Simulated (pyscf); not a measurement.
GeH₂ (SMILES [GeH2]) [singlet] + Cl–Cl (SMILES ClCl) -> Cl–GeH₂–Cl (SMILES [Cl][GeH2][Cl]) (insertion; singlet surface; Cl–Cl broken, Cl–Ge, Cl–Ge formed). Structures and frequencies: ωB97X-D3(BJ)/def2-SVP in PySCF. Energies in kcal/mol from the separated reactants.

```tsv
level	barrier	reaction energy
ωB97X-D3(BJ)/def2-TZVP	1.1	-121.6
PBE/def2-TZVP	-18.1	-109.6
r²SCAN/def2-TZVP	-18.4	-119.7
B3LYP-D3(BJ)/def2-TZVP	-10.2	-110.7
ωB97M-D3(BJ)/def2-TZVP	(withheld)	(withheld)
HF/def2-TZVP	(withheld)	-117.6
```

Task: Complete the blanks.

Result: 
- ωB97M-D3(BJ)/def2-TZVP, barrier: 3.8
- ωB97M-D3(BJ)/def2-TZVP, reaction energy: -112.4
- HF/def2-TZVP, barrier: 28.7

On the reactant side the descent ends in an adduct with a Cl–Ge contact, 8.9 kcal/mol under the separated species and 10.0 kcal/mol under the saddle at ωB97X-D3(BJ)/def2-TZVP. At PBE, r²SCAN, B3LYP-D3(BJ) the saddle geometry lies under the separated reactants. These are single points on another level's saddle, and a saddle under the separated reactants can still lie above the adduct. What is counted as formed (Cl–Ge) is already present as a longer contact in the reactant adduct; forming that adduct is a step of its own. One saddle was located; it need not be the lowest between these sides. One closed-shell reference is unstable to symmetry breaking; treat the single-reference values with care. Elements up to Kr have no core potential and no relativistic terms here.
